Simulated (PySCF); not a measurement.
Gas-phase reaction: SiH3 + t-C2H2Cl2 + 2 H + SiHCl2 → 2 CH3SiHCl2

Energies from PySCF, thermal terms from the rigid-rotor harmonic-oscillator model, ideal gas at 1 bar. † marks an energy on the PBE0/def2-TZVP geometry and frequencies; other levels use their own. 6-31G* has spherical d functions here. Open shells (unrestricted): SiH3 (multiplicity 2), H (multiplicity 2), SiHCl2 (multiplicity 2); the rest are closed-shell singlets. SiHCl2: computed as isolated molecules; such fragments, hydroxides, amides, oligomers or adducts are transient or little studied in the gas. The harmonic model lacks anharmonicity and excited electronic states, which grow with temperature; levels with a mode under 35 cm⁻¹ are left out. Internal rotation in CH3SiHCl2 is treated as a harmonic vibration of one conformer, which makes the entropy rough.

```tsv
level	ΔE electronic, kJ	ΔH°(298 K), kJ	ΔS°(298 K), J/K	ΔG°(800 K), kJ
HF/6-31G*	-1142	-1068	-376	-761
HF/def2-TZVP†	-1150	-1080	-374	-776
PBE/def2-TZVP†	-1254	-1185	-374	-880
PBE0/def2-QZVP†	-1294	-1224	-374	-919
PBE0/def2-TZVP	-1291	-1221	-374	-917
```
ΔH° is lowest at PBE0/def2-QZVP† and highest at HF/6-31G*. No reference value is set beside these.
